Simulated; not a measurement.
Cost and result for the atomization energy of C₂H₄FNS (`NC(=S)CF`) (9 atoms, 8 bonds).

Z-matrix (Å, degrees):
```
C
F 1 1.387
C 1 1.505 2 112.1
H 1 1.091 2 108.5 3 120.7
H 1 1.091 2 108.5 3 -120.7
S 3 1.641 1 119.5 2 -179.9
N 3 1.328 1 114.8 2 0.1
H 7 1.007 3 120.4 1 -0.0
H 7 1.006 3 119.2 1 180.0
```

Charge 0, multiplicity 1. Geometry: relaxed with PBE0-D4/def2-TZVP. It is one conformer, not always the lowest. Program: an electronic-structure code. All runs use 2 threads of an Arm Neoverse V1 on a shared host. Times are those of one run each, without the atoms' runs, and a repeat can differ threefold. Electronic energies, without spin–orbit coupling; frozen cores. CCSD(T)/CBS adds CCSD(T) − MP2 in def2-TZVPP to the MP2 limit, and its time is that of the two runs behind it. T1 = 0.016. B3LYP takes the VWN-RPA correlation (the form of Gaussian; ORCA's B3LYP/G).

CCSD(T)/CBS is a level of theory with its own doubt, some kJ/mol a heavy atom from the limit and from the frozen cores, so smaller differences don't rank the functionals.

```
                             level  functions  wall time
   PBE-D4/def2-TZVPP (with forces)        222      3.5 s
               BHLYP-D4/def2-TZVPP        222      4.2 s
           CAM-B3LYP-D4/def2-TZVPP        222      4.6 s
 B3LYP-D4/def2-TZVPP (with forces)        222        6 s
                  CCSD(T)/def2-SVP         94        6 s
r2SCAN-D4/def2-TZVPP (with forces)        222        7 s
             r2SCANh-D4/def2-TZVPP        222        7 s
                 B2PLYP/def2-TZVPP        222        8 s
                ωB97X-V/def2-TZVPP        222       11 s
                 B97M-V/def2-TZVPP        222       14 s
                    MP2/def2-QZVPP        418       28 s
                CCSD(T)/def2-TZVPP        222    2.7 min
                 CCSD(T)/CBS(def2)          –    3.2 min
```

(1) What atomization energy does each give, and how far from CCSD(T)/CBS? (Estimate.)

Results:

(1) The program gave:
| level | atomization (kJ/mol) | difference from CCSD(T)/CBS | per bond |
| --- | --- | --- | --- |
| PBE-D4/def2-TZVPP (with forces) | 3588.0 | 153.3 | 19.2 |
| BHLYP-D4/def2-TZVPP | 3299.7 | -135.0 | -16.9 |
| CAM-B3LYP-D4/def2-TZVPP | 3462.6 | 27.9 | 3.5 |
| B3LYP-D4/def2-TZVPP (with forces) | 3452.9 | 18.2 | 2.3 |
| CCSD(T)/def2-SVP | 3224.8 | -209.9 | -26.2 |
| r2SCAN-D4/def2-TZVPP (with forces) | 3462.0 | 27.3 | 3.4 |
| r2SCANh-D4/def2-TZVPP | 3427.4 | -7.3 | -0.9 |
| B2PLYP/def2-TZVPP | 3409.9 | -24.8 | -3.1 |
| ωB97X-V/def2-TZVPP | 3458.6 | 23.9 | 3.0 |
| B97M-V/def2-TZVPP | 3460.7 | 26.0 | 3.2 |
| MP2/def2-QZVPP | 3480.1 | 45.4 | 5.7 |
| CCSD(T)/def2-TZVPP | 3325.8 | -108.9 | -13.6 |
| CCSD(T)/CBS(def2) | 3434.7 | 0.0 | 0.0 |

The D4 term adds +28.6 kJ/mol with B3LYP and +14.8 kJ/mol with PBE0; it sums over pairs of atoms, weighted by their polarisabilities, and B3LYP, whose exchange is more repulsive, gets the larger term. From PBE to PBE0 (25 % exact exchange), in def2-TZVPP and without D4, the atomization energy moves by −106.5 kJ/mol: exact exchange takes away binding that semilocal exchange gives to molecules. In def2-TZVPP, CCSD(T) changes the Hartree–Fock value by +990.2 kJ/mol (the triples alone add +73.4 kJ/mol) and MP2 changes it by +1080.2 kJ/mol; breaking electron pairs costs correlation energy, which Hartree–Fock lacks.
